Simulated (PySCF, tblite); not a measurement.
# A complex of sulfur difluoride and fluoromethane

A gas-phase complex of sulfur difluoride and fluoromethane; neutral, singlet. The structure comes from a short search (6 tight-binding starts) and was relaxed by PBE0-D3(BJ)/def2-SVPD; another way of binding may lie lower. Frequencies by PBE0-D3(BJ)/def2-SVPD show no clear imaginary mode.

Parts: 1 = sulfur difluoride (FSF), atoms 1–3; 2 = fluoromethane (CF), atoms 4–8.

```tsv
atom	part	x (Å)	y (Å)	z (Å)
F1	1	-1.137	-0.736	-0.237
S2	1	-0.469	0.645	0.314
F3	1	1.066	0.298	-0.101
C4	2	1.982	2.699	1.864
F5	2	0.753	2.841	1.236
H6	2	2.577	1.967	1.304
H7	2	1.809	2.348	2.890
H8	2	2.478	3.678	1.871
```

Contacts between parts, classed by geometry: F1–S2···F5 2.677 Å (chalcogen bond, 177°).

Interaction energies are complex less parts, with the parts frozen as they stand in it; counterpoise-corrected, in kcal/mol (PySCF).

**Question.** How strongly do the parts interact, level by level?

**Answer.** 
```tsv
level	interaction	superposition error removed
wB97M-D3(BJ)/def2-TZVPD	-3.28	-0.11
PBE0-D3(BJ)/def2-TZVPD	-3.35	-0.12
```

**Question.** What holds them together? Decompose the wB97M-D3(BJ)/def2-TZVPD energy: frozen parts, their antisymmetrised product, then relaxation.

**Answer.** electrostatic -6.0, Pauli repulsion +6.3, orbital relaxation -2.5, dispersion correction -1.1 kcal/mol, which sum to the value before the counterpoise correction; the Pauli term holds the exchange-correlation of the frozen density too. Of the attraction, 62 % is electrostatic, 26 % is orbital relaxation, 12 % is dispersion correction.

The parts were also relaxed and run alone, at the levels used for the complex: shieldings by PBE0/pcSseg-2; core levels by delta-SCF with SCAN, pcX-2 on the ionised atom and pcseg-1 elsewhere, spin-free X2C (2p3/2 is the spin-free 2p value less a third of a first-order spin-orbit splitting).

Values alone: F1–S2 bond (Å): 1.621; shielding of S2 (ppm): -997.3; shielding of F5 (ppm): 465.8; shielding of F1 (ppm): 346.5; F1 1s core level (eV): 693.81; S2 2p3/2 core level (eV): 174.13; F5 1s core level (eV): 692.77.

**Question.** How do these values change when the complex forms?

**Answer.** 
```
                property   alone  in the complex  change
          F1–S2 bond (Å)   1.621           1.629  +0.008
   shielding of S2 (ppm)  -997.3          -966.6   +30.7
   shielding of F5 (ppm)   465.8           455.4   -10.4
   shielding of F1 (ppm)   346.5           320.9   -25.6
   F1 1s core level (eV)  693.81          693.07   -0.74
S2 2p3/2 core level (eV)  174.13          173.43   -0.70
   F5 1s core level (eV)  692.77          693.12   +0.36
```

**Question.** What are the binding energy from relaxed parts (wB97M-D3(BJ)/def2-TZVPD), and ΔH and ΔG of association at 298.15 K and 1 atm?

**Answer.** -3.00 kcal/mol, -2.28 with zero-point energy; ΔH -1.8 and ΔG +6.1 kcal/mol, from harmonic vibrations by PBE0-D3(BJ)/def2-SVPD with low modes damped.

The 5 runs behind this took 5.8 min in all, one thread each of Intel Xeon 6975P-C on a shared host, launched as `OMP_NUM_THREADS=1 python cluster_run.py task.json out`.
